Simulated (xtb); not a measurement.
xtb input:

```bash
xtb mol.xyz --gfn 2 --sp --chrg 0 --uhf 2
```
mol.xyz:
```
4

P     -0.07023712     0.00692197     0.01777448
H      0.04480899     1.54454469     0.08074098
H      1.29167634    -0.12729666    -0.32687660
H     -0.28292848    -1.52107766    -0.02048154
```

Q: What final total energy does it print?

A: -3.90055 Eh (GFN2-xTB).
